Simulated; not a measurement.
C axis length (Å) of solids drawn from the class of elemental solids other than molecular ones, at two levels: PBE (PAW), and PBE-D3(BJ) (plane waves, PAW).

| solid | PBE | PBE-D3(BJ) | shift (%) |
|---|---|---|---|
| hcp Co | 4.032 | 3.996 | -0.89 |
| hcp Be | 3.562 | 3.499 | -1.77 |
| double-hcp La | 12.086 | 11.797 | -2.39 |
| hcp Ru | 4.292 | 4.263 | -0.68 |
| hcp Cd | 5.800 | 5.481 | -5.50 |
| hcp Lu | 5.463 | 5.399 | -1.17 |
| hcp Mg | 5.187 | 5.097 | -1.74 |
| body-centred tetragonal In | 5.035 | 4.946 | -1.77 |
| hcp Tl | 5.646 | 5.548 | -1.74 |
| hcp Os | 4.346 | 4.322 | -0.55 |

The shifts run from -5.50 % to -0.55 %, with a median of -1.74 %.

Over all 10 rows PBE-D3(BJ) is the larger in 0.

The program's runs of these crystals have no spin polarisation, but for hcp Co.

Density-functional runs with spin start from parallel moments for hcp Co.

Spin–orbit coupling is left out, also for the solids with elements from indium on (double-hcp La, hcp Lu, body-centred tetragonal In, hcp Tl, hcp Os); its size isn't shown.

PBE is known to overestimate the cell volume of hcp Tl. The program's density-functional and Hartree–Fock values are scalar-relativistic unless marked +SOC, with PAW data made under PBE.
